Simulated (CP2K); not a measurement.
# B3LYP/6-31G(d) (spherical functions) run of SiHF (SMILES F[SiH])

Aim: the vertical ionisation energy of SiHF at B3LYP/6-31G* (spherical functions), from 2 runs. 

Program for the calculation: CP2K 2026.2.

2 further runs of the same task are left out: 2 that didn't finish.

## 1. The structure to begin with

SiHF: 3 atoms, total charge 0, spin state singlet. As SMILES, `F[SiH]`. The shape is that of a PBE0-D4/def2-TZVP optimisation.

Bond lengths: F1–Si2 1.612 Å, Si2–H3 1.541 Å. Angles: F1–Si2–H3 96.3°.

## 2. The energy at B3LYP/6-31G(d) (spherical functions)

The input, job.inp:

```
&GLOBAL
 PROJECT_NAME job
 RUN_TYPE ENERGY
 PRINT_LEVEL MEDIUM
&END GLOBAL

&FORCE_EVAL
 METHOD Quickstep
 &DFT
  BASIS_SET_FILE_NAME ./6_31gs.basis
  POTENTIAL_FILE_NAME POTENTIAL
  &QS
   METHOD GAPW
   EPS_DEFAULT 1.0E-10
  &END QS
  &MGRID
   CUTOFF 280
   REL_CUTOFF 50
   NGRIDS 4
  &END MGRID
  &POISSON
   PERIODIC NONE
   POISSON_SOLVER WAVELET
  &END POISSON
  &SCF
   SCF_GUESS ATOMIC
   EPS_SCF 1.0E-07
   MAX_SCF 100
   ADDED_MOS 5
   &DIAGONALIZATION
    ALGORITHM STANDARD
   &END DIAGONALIZATION
   &MIXING
    METHOD DIRECT_P_MIXING
    ALPHA 0.4
   &END MIXING
  &END SCF
  &XC
   &XC_FUNCTIONAL
    &HYB_GGA_XC_B3LYP
    &END HYB_GGA_XC_B3LYP
   &END XC_FUNCTIONAL
   &HF
    FRACTION 0.2
    &SCREENING
     EPS_SCHWARZ 1.0E-10
    &END SCREENING
    &MEMORY
     MAX_MEMORY 1050
    &END MEMORY
   &END HF
  &END XC
  &PRINT
   &MOMENTS
    PERIODIC F
    REFERENCE COM
    MAX_MOMENT 1
   &END MOMENTS
   &MO ON
    ENERGIES T
    OCCUPATION_NUMBERS T
    NDIGITS 6
    &EACH
     QS_SCF 0
    &END EACH
    ADD_LAST NUMERIC
   &END MO
   &LOWDIN ON
   &END LOWDIN
   &HIRSHFELD OFF
   &END HIRSHFELD
  &END PRINT
 &END DFT
 # structure
 &SUBSYS
  # box in angstrom
  &CELL
   ABC 12 12 12
   PERIODIC NONE
  &END CELL
  &COORD
   F     -1.090200     0.024400    -0.602300
   Si     0.186800     0.629400     0.173800
   H      0.892400    -0.718600     0.415300
  &END COORD
  &TOPOLOGY
   &CENTER_COORDINATES
   &END CENTER_COORDINATES
  &END TOPOLOGY
  &KIND F
   BASIS_SET 6-31Gs
   POTENTIAL ALL
   LEBEDEV_GRID 194
   RADIAL_GRID 100
  &END KIND
  &KIND Si
   BASIS_SET 6-31Gs
   POTENTIAL ALL
   LEBEDEV_GRID 194
   RADIAL_GRID 100
  &END KIND
  &KIND H
   BASIS_SET 6-31Gs
   POTENTIAL ALL
   LEBEDEV_GRID 194
   RADIAL_GRID 100
  &END KIND
 &END SUBSYS
&END FORCE_EVAL
```

Command:

```sh
OMP_NUM_THREADS=1 cp2k.psmp -i job.inp -o job.out
```

Standard output:

```text
CP2K| version string:                                       CP2K version 2026.2
 CP2K| Input file name                                                   job.inp

 GLOBAL| Basis set file name                                      ./6_31gs.basis
 GLOBAL| Potential file name                                           POTENTIAL
 GLOBAL| Coordinate file name                                      __STD_INPUT__
 GLOBAL| Method name                                                        CP2K
 GLOBAL| Project name                                                        job
 GLOBAL| Run type                                                         ENERGY
 GLOBAL| FFT library                                                       FFTW3
 GLOBAL| Diagonalization library                                       ScaLAPACK
 GLOBAL| Global print level                                               MEDIUM
 GLOBAL| Total number of message passing processes                             1
 GLOBAL| Number of threads for this process                                    1
 GLOBAL| CPU model name                     Intel(R) Xeon(R) Processor @ 2.70GHz

 CELL| Volume [angstrom^3]:                                          1728.000000
 CELL| Vector a [angstrom]:      12.000     0.000     0.000   |a| =    12.000000
 CELL| Vector b [angstrom]:       0.000    12.000     0.000   |b| =    12.000000
 CELL| Vector c [angstrom]:       0.000     0.000    12.000   |c| =    12.000000
 CELL| Angle (b,c), alpha [degree]:                                    90.000000
 CELL| Angle (a,c), beta  [degree]:                                    90.000000
 CELL| Angle (a,b), gamma [degree]:                                    90.000000
 CELL| Numerically orthorhombic:                                             YES
 CELL| Periodicity                                                          NONE

 GENERATE|  Preliminary Number of Bonds generated:                             0
 GENERATE|  Achieved consistency in connectivity generation.

 DFT| Spin restricted Kohn-Sham (RKS) calculation                            RKS
 DFT| Multiplicity                                                             1
 DFT| Number of spin states                                                    1
 DFT| Charge                                                                   0
 DFT| Self-interaction correction (SIC)                                       NO
 DFT| Cutoffs: density                                              1.000000E-10
 DFT|          gradient                                             1.000000E-10
 DFT|          tau                                                  1.000000E-10
 DFT|          cutoff_smoothing_range                               0.000000E+00
 DFT| XC density smoothing                                                  NONE
 DFT| XC derivatives                                                          PW

 FUNCTIONAL| HYB_GGA_XC_B3LYP:
 FUNCTIONAL| {scale=1.000, spin-unpolarized}

 QS| Method:                                                                GAPW
 QS| Density plane wave grid type                        NON-SPHERICAL FULLSPACE
 QS| Number of grid levels:                                                    4
 QS| Density cutoff [a.u.]:                                                140.0
 QS| Multi grid cutoff [a.u.]: 1) grid level                               140.0
 QS|                           2) grid level                                46.7
 QS|                           3) grid level                                15.6
 QS|                           4) grid level                                 5.2
 QS| Grid level progression factor:                                          3.0
 QS| Relative density cutoff [a.u.]:                                        25.0
 QS| Interaction thresholds: eps_pgf_orb:                                1.0E-05
 QS|                         eps_filter_matrix:                          0.0E+00
 QS|                         eps_core_charge:                            1.0E-12
 QS|                         eps_rho_gspace:                             1.0E-10
 QS|                         eps_rho_rspace:                             1.0E-10
 QS|                         eps_gvg_rspace:                             1.0E-05
 QS|                         eps_ppl:                                    1.0E-02
 QS|                         eps_ppnl:                                   1.0E-07
 QS| GAPW|      One center basis from orbital basis primitives
 QS| GAPW|                   eps_fit:                                    1.0E-04
 QS| GAPW|                   eps_iso:                                    1.0E-12
 QS| GAPW|                   eps_svd:                                    1.0E-08
 QS| GAPW|                   eps_cpc:                                    1.0E-10
 QS| GAPW|   atom-r-grid: quadrature:                                     GC_LOG
 QS| GAPW|      atom-s-grid:  max l :                                          4
 QS| GAPW|      max_l_rho0 :                                                   2

 ATOMIC KIND INFORMATION

  1. Atomic kind: F                                     Number of atoms:       1

     Orbital Basis Set                                                    6-31Gs

       Number of orbital shell sets:                                           4
       Number of orbital shells:                                               6
       Number of primitive Cartesian functions:                               11
[... 173 lines left out ...]
 Number of orbital functions:                                                 34
 Number of independent orbital functions:                                     34

 SCF WAVEFUNCTION OPTIMIZATION

  Step     Update method      Time    Convergence         Total energy    Change
  ------------------------------------------------------------------------------

     1 P_Mix/Diag. 0.40E+00    6.5     0.34099664      -389.9213180629 -3.90E+02
     2 P_Mix/Diag. 0.40E+00    3.5     0.21018303      -389.9131830893  8.13E-03
     3 P_Mix/Diag. 0.40E+00    3.4     0.12663896      -389.9133961728 -2.13E-04
     4 P_Mix/Diag. 0.40E+00    3.3     0.07698239      -389.9156629360 -2.27E-03
     5 DIIS/Diag.  0.48E-02    3.5     0.04759755      -389.9178757112 -2.21E-03
     6 DIIS/Diag.  0.13E-02    4.4     0.00929612      -389.9225135499 -4.64E-03
     7 DIIS/Diag.  0.44E-02    3.7     0.01226357      -389.9224703259  4.32E-05
     8 DIIS/Diag.  0.40E-03    3.7     0.00125836      -389.9225178178 -4.75E-05
     9 DIIS/Diag.  0.15E-03    3.6     0.00008604      -389.9225181660 -3.48E-07
    10 DIIS/Diag.  0.15E-04    3.7     0.00001489      -389.9225181774 -1.14E-08
    11 DIIS/Diag.  0.82E-05    3.7     0.00000602      -389.9225181774 -5.95E-11
    12 DIIS/Diag.  0.12E-05    3.6     0.00000031      -389.9225181775 -3.28E-11
    13 DIIS/Diag.  0.97E-07    3.5     0.00000016      -389.9225181775 -2.84E-13
    14 DIIS/Diag.  0.39E-07    3.6     7.0544E-09      -389.9225181775 -4.55E-13

  *** SCF run converged in    14 steps ***

  Electronic density on regular grids:        -15.7159192280        8.2840807720
  Core density on regular grids:               24.0000000000        0.0000000000
  Hard and soft densities (Lebedev):          -27.3238303495      -19.0397290841
  Total Rho_soft + Rho1_hard - Rho1_soft      -24.0000204934
  Total charge density (r-space):              -0.0000204934
  Total Rho_soft + Rho0_soft (g-space):        -0.0000213940

  Overlap energy of the core charge distribution:               0.00000003137550
  Self energy of the core charge distribution:               -231.63427088839515
  Core Hamiltonian energy:                                   -166.00917750395266
  Hartree energy:                                              54.54397184633245
  Exchange-correlation energy:                                 -7.82219572966842
  Hartree-Fock Exchange energy:                                -6.15407096825048

  GAPW| Exc from hard and soft atomic rho1:                   -17.79996061386091
  GAPW| local Eh = 1 center integrals:                        -15.04681435103796

  Total energy:                                              -389.92251817745762

 MO| EIGENVALUES AND OCCUPATION NUMBERS
 MO|
 MO|  Index      Eigenvalue [a.u.]        Eigenvalue [eV]             Occupation
 MO|      1             -66.169764           -1800.570841               2.000000
 MO|      2             -24.686949            -671.766046               2.000000
 MO|      3              -5.323509            -144.860043               2.000000
[... 13 lines of this table left out ...]
 MO|     17               0.235526               6.408994               0.000000
 MO| Sum:                                                              24.000000
 MO| E(Fermi):           -0.242914 a.u.         -6.610031 eV
 MO| Band gap:            0.145428 a.u.          3.957289 eV

 !-----------------------------------------------------------------------------!
                     Mulliken Population Analysis

 #  Atom  Element  Kind  Atomic population                           Net charge
       1     F        1          9.389586                             -0.389586
       2     Si       2         13.460841                              0.539159
       3     H        3          1.149573                             -0.149573
 # Total charge                             24.000000                  0.000000

 !-----------------------------------------------------------------------------!

 LOWDIN POPULATION ANALYSIS

 #  Atom  Element  Kind  Atomic population                           Net charge
       1     F        1          9.259238                             -0.259238
       2     Si       2         13.645628                              0.354372
       3     H        3          1.095134                             -0.095134
 # Total charge                             24.000000                 -0.000000

 ELECTRIC/MAGNETIC MOMENTS
  Reference Point [Bohr]             10.95288478     12.10699536     11.27366716
  Charges
    Electronic=    -24.00000000    Core=    24.00000000    Total=     0.00000000
  Dipoles are based on the traditional operator.
  Dipole moment [Debye]
    X=  0.7194128E+00 Y=  0.1079430E+00 Z=  0.4112729E+00  Total=      0.8356745

 ENERGY| Total FORCE_EVAL ( QS ) energy [hartree]           -389.922518177457619

 MEMORY| Estimated peak process memory [MiB]                                 866

 -------------------------------------------------------------------------------
 ----                             MULTIGRID INFO                            ----
 -------------------------------------------------------------------------------
 count for grid        1:           7722          cutoff [a.u.]          140.00
 count for grid        2:            790          cutoff [a.u.]           46.67
 count for grid        3:            228          cutoff [a.u.]           15.56
 count for grid        4:             29          cutoff [a.u.]            5.19
 total gridlevel count  :           8769

 -------------------------------------------------------------------------------
 -                                                                             -
 -                                T I M I N G                                  -
 -                                                                             -
 -------------------------------------------------------------------------------
 SUBROUTINE                       CALLS  ASD         SELF TIME        TOTAL TIME
                                MAXIMUM       AVERAGE  MAXIMUM  AVERAGE  MAXIMUM
 CP2K                                 1  1.0    0.013    0.013   55.361   55.361
 qs_energies                          1  2.0    0.000    0.000   54.486   54.486
 scf_env_do_scf                       1  3.0    0.000    0.000   54.089   54.089
 scf_env_do_scf_inner_loop           14  4.0    0.002    0.002   54.089   54.089
 qs_ks_update_qs_env                 14  5.0    0.000    0.000   49.962   49.962
 rebuild_ks_matrix                   14  6.0    0.000    0.000   49.960   49.960
 qs_ks_build_kohn_sham_matrix        14  7.0    0.009    0.009   49.960   49.960
 qs_vxc_create                       14  8.0    0.005    0.005   25.405   25.405
 xc_vxc_pw_create                    14  9.0    0.290    0.290   25.400   25.400
 fft_wrap_pw1pw2                    285 10.1    0.011    0.011   22.899   22.899
 fft_wrap_pw1pw2_140                198 11.4    0.502    0.502   22.335   22.335
 xc_rho_set_and_dset_create          14 10.0    0.322    0.322   16.901   16.901
 pw_poisson_solve                    14  8.0    0.985    0.985   12.108   12.108
 xc_functional_eval                  98 10.1    0.003    0.003   12.062   12.062
 libxc_lda_eval                      98 11.1   12.056   12.056   12.060   12.060
 -------------------------------------------------------------------------------

 -------------------------------------------------------------------------------
```

Wall time 57 s (1 thread of Intel Xeon at 2.70GHz, shared host); peak memory 0.91 GiB.

(Part 1 of 2 ends here.)
